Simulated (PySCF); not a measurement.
A series of substituents X on one scaffold: NC-X. All species are isolated molecules in the gas phase. Strings in code marks are SMILES.

Calculation: B3LYP-D3(BJ)/def2-TZVP in PySCF. B3LYP has the VWN-RPA correlation part, as in Gaussian. Excitations are Tamm–Dancoff values on a coarser integration grid. The basis has no diffuse functions, so Rydberg states are missing or too high.

```
species                    T1 excitation (TDA) (eV)  S1–T1 gap (TDA) (eV)  HOMO–LUMO gap (eV)
-------------------------  ------------------------  --------------------  ------------------
X = methyl (`C(C)#N`)                          6.47                  1.39                9.71
X = ethyl (`C(#N)CC`)                          6.44                  1.29                9.26
X = hydroxy (`N#CO`)                           6.38                  0.34                7.95
X = methoxy (`COC#N`)                          6.60                  0.52                8.41
X = formyl (`O=CC#N`)                          3.13                  0.66                5.61
X = silyl (`N#C[SiH3]`)                           –                     –                8.78
X = mercapto (`N#CS`)                          4.87                  0.43                6.77
X = methylthio (`N#CSC`)                       4.52                  0.41                6.33
X = vinyl                                      3.77                  2.36                6.29
X = ethynyl (`C#CC#N`)                            –                     –                6.94
X = methylamino (`CNC#N`)                      5.65                  0.32                7.25
X = thioformyl                                 1.38                  0.57                3.32
```
